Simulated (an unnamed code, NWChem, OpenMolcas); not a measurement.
# Computed against measured: dipole moment

10 molecules with halogens; the dipole moment in D, computed less measured. Shapes, held fixed at every level: PBE0-D4/def2-TZVP. No vibrational averaging. Dipoles are compared by magnitude; molecules under 1 D, whose direction can flip, are left out. Programs: unnamed code, NWChem 7.3.0, OpenMolcas 26.06. A level may come from different programs for different species; with the same settings they agree closely. Measured values: NIST CCCBDB.

Levels: A = HF/def2-SVP; B = PBE-D4/def2-TZVPP; C = r2SCAN-D4/def2-TZVPP.

| molecule | measured | A | B | C |
| --- | --- | --- | --- | --- |
| CH3F (fluoromethane) | 1.85 | +0.29 | -0.18 | -0.12 |
| CHCl2F (dichlorofluoromethane) | 1.29 | +0.27 | -0.13 | -0.06 |
| SiH3Cl (SMILES [SiH3]Cl) | 1.31 | +0.26 | -0.15 | -0.09 |
| SO2F2 (sulfuryl fluoride) | 1.12 | +0.01 | -0.01 | +0.02 |
| C2F3N (cyanotrifluoromethane) | 1.33 | -0.16 | +0.15 | +0.16 |
| C2H2F2 (vinylidene fluoride) | 1.38 | +0.08 | -0.39 | -0.34 |
| C2H3F (SMILES C=CF) | 1.43 | +0.23 | -0.23 | -0.17 |
| C2HF3 (trifluoroethylene) | 1.40 | +0.16 | -0.31 | -0.26 |
| C2H4F2 (1,1-difluoroethane) | 2.27 | +0.25 | -0.22 | -0.13 |
| C2H5F (SMILES CCF) | 1.96 | +0.20 | -0.21 | -0.13 |

Problem. Sum up the errors.

Solution. 
| level | kind | mean error | mean absolute error | worst case |
| --- | --- | --- | --- | --- |
| HF/def2-SVP | Hartree–Fock | +0.159 | 0.191 | CH3F |
| PBE-D4/def2-TZVPP | GGA | -0.168 | 0.198 | C2H2F2 |
| r2SCAN-D4/def2-TZVPP | meta-GGA | -0.112 | 0.148 | C2H2F2 |

On this set r2SCAN-D4/def2-TZVPP has the smallest mean absolute error and PBE-D4/def2-TZVPP the largest. Without C2H2F2 the largest would be that of HF/def2-SVP. HF/def2-SVP is too high in 9 of 10; PBE-D4/def2-TZVPP is too low in 9 of 10; r2SCAN-D4/def2-TZVPP is too low in 8 of 10. The tabulated values of C2F3N, C2HF3 are in doubt (older tables, estimates, or at odds with other calculations) and kept here. Over the 8 molecules whose values aren't doubted the mean absolute errors are A 0.199; B 0.190; C 0.133. The largest two are near a tie. The set is small.

Timing: runs behind this (inputs of 5 to 8 atoms), on various AMD EPYC, Arm Neoverse and Intel Xeon processors (where recorded). Among them: PBE-D4/def2-TZVPP single point in the unnamed code (10 runs), 0.7 to 2.6 s each on 2 threads; r2SCAN-D4/def2-TZVPP single point in the unnamed code (10 runs), 1.4 to 4.2 s each on 2 threads; PBE0-D4/def2-TZVP vibrational analysis in the unnamed code (10 runs), 7.5 to 87 s each on 2 threads. Each time covers all that its run computed. Some hosts were shared with other jobs. The unnamed code was a development build.
